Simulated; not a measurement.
Input file for the program: R-r2SCAN/def2-TZVPPD on SiH4 (SMILES [SiH4]). Files ending in .json are basis or fitting sets from the Basis Set Exchange.

Input:
```yaml
crystal:
  periodic: [false, false, false]
  atoms:
    - {symbol: Si, position_ang: [-0.03857794, 0.13558998, 3.06351546]}
    - {symbol: H, position_ang: [0.04706272, -1.01661469, 2.12283321]}
    - {symbol: H, position_ang: [1.04912552, 1.08375130, 2.74879942]}
    - {symbol: H, position_ang: [0.11493499, -0.39663436, 4.43364780]}
    - {symbol: H, position_ang: [-1.35700447, 0.78090115, 2.90078370]}
basis:
  gaussian:
    orbitals: def2-TZVPPD.json
hamiltonian:
  xc: {name: r2SCAN}
scf: {lower_state_search: off}
```

Output:

```
WARN dft: RAYON_NUM_THREADS=2 ignored (pool sized by the plan → 2); use --threads N
Functional definition: r2SCAN
these checks for a lower state are left out or cut short: stability, starts, cluster_reference, orbital_swaps, neighbouring_geometries, increment
integrals: 0.03 GiB planned
541 factors; their error is unknown
mean field: 0.29 GiB planned
mean field evaluation 1: about -7941.2550 eV, gradient 1.2e1 eV
mean field evaluation 2: about -7941.6550 eV, gradient 6.2e0 eV
mean field evaluation 4: about -7941.7717 eV, gradient 8.8e-2 eV
mean field evaluation 8: about -7941.7546 eV, gradient 4.2e-3 eV
mean field -7941.75462293 eV, -291.8540992781 hartree, gradient 2.7e-6 eV, S^2 0.000000; 0 other end points of the search recorded, 0 dependent functions left out
reference -7941.75463326 eV, -291.8540996575 hartree; 9, 9 occupied and 107, 107 virtual orbitals, 541 factors
Total energy: -7941.75463326 eV, -291.8540996575 hartree
Checks for a lower state left out: stability, starts, cluster_reference, orbital_swaps, neighbouring_geometries, increment
```

The run converged.

Cost: roughly 1.6 core-seconds.
